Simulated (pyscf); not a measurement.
# Proton transfer: H₃C–Br (SMILES CBr) + F⁻ (SMILES [F-]) → H₂C⁻–Br (SMILES [CH2-]Br) + HF (SMILES F)

Gas phase, singlet surface, charge -1. Bonds broken: C2–H4. Bonds formed: F3–H4. Optimised with ωB97X-D3(BJ)/def2-SVPD in PySCF. MP2 and CC: frozen core, UHF for open shells. ΔMP2 is the change of the MP2 total energy from the triple- to the quadruple-zeta basis.

Transition state (Å):

```xyz
6

Br     0.8245    -1.5028    -0.9430
C      1.0273     0.1267     0.1131
F     -1.4277     1.2696    -0.4767
H     -0.5531     0.8155    -0.2941
H      0.4109     0.1172     1.0115
H      1.1902     1.0059    -0.5095
```

One imaginary mode, 709i cm⁻¹; descent along it reached the two sides named, in the forms told below.

| bond | change | reactant side (Å) | saddle | product side |
|---|---|---|---|---|
| C2–H4 | breaks | 1.140 | 1.771 | 2.027 |
| F3–H4 | forms | 1.622 | 1.002 | 0.961 |

Electronic energies relative to the separated reactants (kcal/mol):

```csv
level,barrier,reaction energy,reverse barrier
ωB97X-D3(BJ)/def2-TZVPD,16.6,+29.7,-13.1
PBE/def2-TZVPD,12.7,+28.0,-15.3
r²SCAN/def2-TZVPD,12.0,+25.9,-13.9
B3LYP-D3(BJ)/def2-TZVPD,15.6,+28.3,-12.7
PBE0-D3(BJ)/def2-TZVPD,12.1,+26.7,-14.6
M06-2X/def2-TZVPD,10.9,+23.7,-12.7
ωB97M-D3(BJ)/def2-TZVPD,14.5,+26.9,-12.4
HF/def2-TZVPD,20.8,+22.3,-1.5
MP2/def2-QZVPPD,13.8,+27.2,-13.3
CCSD/def2-TZVPPD,15.2,+25.1,-9.9
CCSD(T)/def2-TZVPPD,14.1,+25.2,-11.1
CCSD(T)/def2-TZVPPD + ΔMP2(QZVPPD),13.2,+23.9,-10.7
```

With CCSD(T)/def2-TZVPPD + ΔMP2(QZVPPD) energies and thermal terms (ideal gas, 1 atm, RRHO with modes under 100 cm⁻¹ raised to 100, one conformer, R ln 2 for rigid chiral ones), in kcal/mol:

```csv
T (K),ΔH‡,ΔG‡,ΔH,ΔG
298,10.5,16.9,+21.0,+18.3
600,10.6,23.2,+21.5,+15.3
900,10.7,29.5,+21.4,+12.3
1200,10.7,35.8,+21.1,+9.3
```

On the reactant side the descent ends in a bound adduct, 16.9 kcal/mol under the separated species and 33.5 kcal/mol under the saddle at ωB97X-D3(BJ)/def2-TZVPD. On the product side the descent ends in a bound adduct, 15.6 kcal/mol under the separated species and 2.5 kcal/mol under the saddle at ωB97X-D3(BJ)/def2-TZVPD. At ωB97X-D3(BJ), PBE, r²SCAN, B3LYP-D3(BJ), PBE0-D3(BJ), M06-2X, ωB97M-D3(BJ), HF, MP2, CCSD, CCSD(T), CCSD(T) the saddle lies under the separated products, which points to a path from their complex (located at ωB97X-D3(BJ) alone), and parting the products costs more than the saddle. The same reactants have a lower exit, to H₃C–F + Br⁻ (barrier -15.1 kcal/mol at ωB97M-D3(BJ), against +14.5 kcal/mol here). One saddle was located; it need not be the lowest between these sides. The angle at the transferred H is 175°. The CCSD(T) − MP2 part came from the unnamed code, without density fitting, on the same reference. The frozen core leaves the outer d or s,p core shells of the metals and heavy elements correlated in the MP2 and CC values, and def2-TZVPP describes them poorly, which can shift differences by a few kcal/mol. Elements up to Kr have no core potential and no relativistic terms here.
